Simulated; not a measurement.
For GaS (P6₃/mmc, No. 194), LDA (plane waves, PAW) gives:

```
Item                            Value
---------------------  --------------
lattice parameter a           3.536 Å
c axis length                15.239 Å
enthalpy of formation  -0.671 eV/atom
```

Problem. What does PBE-D4 (plane waves, PAW) give for the same quantities?

Solution. 
- lattice constant a: 3.582 Å (grows by 1.3 %)
- lattice parameter c: 15.286 Å (rises by 0.3 %)
- formation enthalpy: -0.666 eV/atom (moves by +0.005 eV/atom)

Changes are worked out from the printed values.

Unless a cell is named, each level is at its own relaxed cell (LDA 20.63, PBE-D4 21.23 Å³/atom).

The program's density-functional and Hartree–Fock values are scalar-relativistic unless marked +SOC, with PAW data made under PBE.
